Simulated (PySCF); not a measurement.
Gas-phase reaction: 2 Al(CH3)2OH + 4 AlH(CH3)2 → C3O2 + 3 C3H8 + 3 Al2H6

Method: PySCF energies plus ideal-gas RRHO corrections (1 bar). † marks an energy on the PBE0/def2-TZVP geometry and frequencies; other levels use their own. MP2 freezes the core. 6-31G* has spherical d functions here. All species are closed-shell singlets. Al(CH3)2OH, AlH(CH3)2, Al2H6: computed as isolated molecules; such fragments, hydroxides, amides, oligomers or adducts are transient or little studied in the gas. MP2 isn't extrapolated to the basis-set limit.

```json
[
 {"level": "HF/6-31G*", "ΔH°(298 K), kJ": "(withheld)"},
 {"level": "MP2/def2-SVP†", "ΔH°(298 K), kJ": "508"},
 {"level": "PBE/def2-TZVP†", "ΔH°(298 K), kJ": "571"},
 {"level": "PBE0/def2-TZVP", "ΔH°(298 K), kJ": "619"},
 {"level": "r2SCAN/def2-TZVP†", "ΔH°(298 K), kJ": "(withheld)"}
]
```

Task: What belongs in the gaps?

Result: 
- HF/6-31G*, ΔH°(298 K), kJ: 521
- r2SCAN/def2-TZVP†, ΔH°(298 K), kJ: 607
